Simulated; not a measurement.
Born–Oppenheimer molecular dynamics of CH₅Al (7 atoms, charge 0, multiplicity 1). It starts at the highest image of a converged band. Of that band: Neighbouring images differ by up to 1.6 eV, so the band resolves the path poorly. A vibrational analysis at the climbing image gives one clearly imaginary mode, 1199i cm⁻¹: a first-order saddle point.

Level of theory: RKS r2SCAN-D4/def2-SVP.

- ensemble: NVE (velocity Verlet)
- time step: 0.5 fs
- steps asked: 200
- starting velocities drawn for: 100 K
- seed: 10627

Frames 1 fs apart, positions in Å.

Velocities at 25.0 fs (Å/ps):

```
Al -1.50 5.08 9.89
C 5.12 -8.70 -14.89
H -0.81 -16.56 -36.32
H 17.82 -7.73 -28.77
H -35.58 -29.51 -26.68
H 3.58 20.19 8.37
H -5.96 1.30 -3.84
```

```xyz
7
Properties=species:S:1:pos:R:3 time_fs=25.0 energy_less_start_eV=-0.635 T=1084
Al 0.073 0.944 1.370
C 0.150 -0.390 -0.669
H 0.977 0.599 -0.195
H -1.532 0.385 1.167
H 0.661 -0.820 -1.546
H -0.026 -1.128 0.172
H -0.769 0.160 -0.930
7
Properties=species:S:1:pos:R:3 time_fs=26.0 energy_less_start_eV=-0.762 T=1281
Al 0.072 0.949 1.380
C 0.156 -0.398 -0.684
H 0.969 0.570 -0.237
H -1.512 0.379 1.139
H 0.626 -0.849 -1.571
H -0.022 -1.106 0.176
H -0.775 0.158 -0.935
7
Properties=species:S:1:pos:R:3 time_fs=27.0 energy_less_start_eV=-0.990 T=1632
Al 0.070 0.954 1.391
C 0.162 -0.404 -0.698
H 0.945 0.517 -0.292
H -1.488 0.376 1.114
H 0.593 -0.878 -1.594
H -0.016 -1.081 0.171
H -0.778 0.149 -0.940
7
Properties=species:S:1:pos:R:3 time_fs=28.0 energy_less_start_eV=-1.244 T=2020
Al 0.068 0.960 1.402
C 0.169 -0.408 -0.712
H 0.908 0.442 -0.357
H -1.461 0.375 1.092
H 0.562 -0.905 -1.614
H -0.010 -1.056 0.159
H -0.777 0.134 -0.946
7
Properties=species:S:1:pos:R:3 time_fs=29.0 energy_less_start_eV=-1.323 T=2133
Al 0.066 0.966 1.413
C 0.177 -0.411 -0.725
H 0.867 0.355 -0.432
H -1.434 0.377 1.073
H 0.533 -0.933 -1.631
H -0.004 -1.035 0.144
H -0.773 0.112 -0.953
7
Properties=species:S:1:pos:R:3 time_fs=30.0 energy_less_start_eV=-1.043 T=1710
Al 0.064 0.971 1.424
C 0.183 -0.414 -0.740
H 0.838 0.274 -0.508
H -1.409 0.381 1.058
H 0.506 -0.962 -1.644
H 0.002 -1.022 0.129
H -0.767 0.085 -0.960
7
Properties=species:S:1:pos:R:3 time_fs=31.0 energy_less_start_eV=-0.859 T=1441
Al 0.062 0.977 1.435
C 0.186 -0.420 -0.757
H 0.849 0.231 -0.575
H -1.389 0.386 1.046
H 0.480 -0.990 -1.652
H 0.006 -1.019 0.117
H -0.762 0.057 -0.969
7
Properties=species:S:1:pos:R:3 time_fs=32.0 energy_less_start_eV=-1.210 T=1963
Al 0.060 0.983 1.447
C 0.186 -0.430 -0.776
H 0.914 0.238 -0.631
H -1.374 0.392 1.036
H 0.456 -1.021 -1.658
H 0.011 -1.026 0.108
H -0.760 0.030 -0.981
7
Properties=species:S:1:pos:R:3 time_fs=33.0 energy_less_start_eV=-1.443 T=2319
Al 0.058 0.990 1.459
C 0.183 -0.442 -0.796
H 1.010 0.275 -0.681
H -1.365 0.398 1.030
H 0.433 -1.055 -1.663
H 0.018 -1.040 0.102
H -0.765 0.009 -0.995
7
Properties=species:S:1:pos:R:3 time_fs=34.0 energy_less_start_eV=-1.316 T=2132
Al 0.056 0.996 1.471
C 0.180 -0.454 -0.816
H 1.106 0.313 -0.730
H -1.364 0.404 1.025
H 0.412 -1.093 -1.668
H 0.027 -1.059 0.097
H -0.777 -0.006 -1.012
7
Properties=species:S:1:pos:R:3 time_fs=35.0 energy_less_start_eV=-1.079 T=1770
Al 0.055 1.003 1.484
C 0.179 -0.465 -0.837
H 1.182 0.337 -0.780
H -1.370 0.411 1.023
H 0.394 -1.134 -1.674
H 0.040 -1.078 0.089
H -0.793 -0.014 -1.032
7
Properties=species:S:1:pos:R:3 time_fs=36.0 energy_less_start_eV=-0.920 T=1526
Al 0.053 1.010 1.496
C 0.181 -0.476 -0.857
H 1.228 0.341 -0.829
H -1.382 0.417 1.023
H 0.379 -1.177 -1.682
H 0.058 -1.095 0.078
H -0.809 -0.017 -1.052
```

Of the whole run (100 fs, mean temperature of the second half 2182 K): The conserved energy stayed within 1.5 meV per atom of its start (net change -0.24 meV per atom), so the integration is sound. The system heated up, since it started high on the potential surface and ran downhill. A run of 0.1 ps of so small a system gives no equilibrium averages. The orbitals stay closed-shell, which can raise the energy where a bond breaks towards radicals; this wasn't checked here.

The run took 6.4 min on 1 thread of Arm Neoverse V1 (shared host), peak memory 0.1 GiB.
